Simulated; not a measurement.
Input (r2SCAN0/def2-TZVPD):

Input:
```yaml
crystal:
  periodic: [false, false, false]
  atoms:
    - {symbol: C, position_ang: [1.22575544, 0.17309225, 0.00894148]}
    - {symbol: C, position_ang: [-0.03107836, 0.64387051, -0.00922939]}
    - {symbol: H, position_ang: [1.47813325, -0.91357007, 0.02636841]}
    - {symbol: H, position_ang: [2.10642756, 0.82312597, 0.00806544]}
    - {symbol: C, position_ang: [-1.09160938, -0.43922734, -0.00400391]}
    - {symbol: H, position_ang: [-0.69725428, -1.48823368, 0.01421419]}
    - {symbol: H, position_ang: [-1.76093960, -0.33173915, 0.86187210]}
    - {symbol: H, position_ang: [-1.74477312, -0.35599558, -0.88476921]}
basis:
  gaussian:
    orbitals: def2-TZVPD
hamiltonian:
  xc: {name: r2SCAN0}
total_charge: -1
output: {forces: true}
```

End of the output:

```
integrals: 0.04 GiB planned
777 factors; their error is unknown
mean field: 0.59 GiB planned
mean field evaluation 1: about -3186.0469 eV, gradient 3.3e1 eV
mean field evaluation 2: about -3183.2266 eV, gradient 4.5e1 eV
mean field evaluation 4: about -3188.9881 eV, gradient 2.8e0 eV
mean field evaluation 8: about -3189.0161 eV, gradient 6.4e-2 eV
mean field evaluation 16: about -3189.0042 eV, gradient 2.5e-5 eV
mean field -3189.00417456 eV, -117.1937418305 hartree, gradient 2.6e-5 eV, S^2 0.000000; 0 other end points of the search recorded, 0 dependent functions left out
the calculation of the forces begins
reference -3189.00418580 eV, -117.1937422433 hartree; 12, 12 occupied and 144, 144 virtual orbitals, 777 factors
Total energy: -3189.00418580 eV, -117.1937422433 hartree
Atom 0 at     1.225755     0.173092     0.008941 Å, force    -0.067570     0.089857    -0.001873 eV/Å
Atom 1 at    -0.031078     0.643871    -0.009229 Å, force     0.121812    -0.372540     0.006301 eV/Å
Atom 2 at     1.478133    -0.913570     0.026368 Å, force    -0.085206     0.120579    -0.002463 eV/Å
Atom 3 at     2.106428     0.823126     0.008065 Å, force    -0.148907    -0.070624    -0.000397 eV/Å
Atom 4 at    -1.091609    -0.439227    -0.004004 Å, force     0.015536     0.039237    -0.000401 eV/Å
Atom 5 at    -0.697254    -1.488234     0.014214 Å, force    -0.007619     0.187756    -0.002678 eV/Å
Atom 6 at    -1.760940    -0.331739     0.861872 Å, force     0.087093     0.001193    -0.119788 eV/Å
Atom 7 at    -1.744773    -0.355996    -0.884769 Å, force     0.084861     0.004541     0.121300 eV/Å
Dipole moment:    -0.149567    -0.560388     0.006398 e Å
```
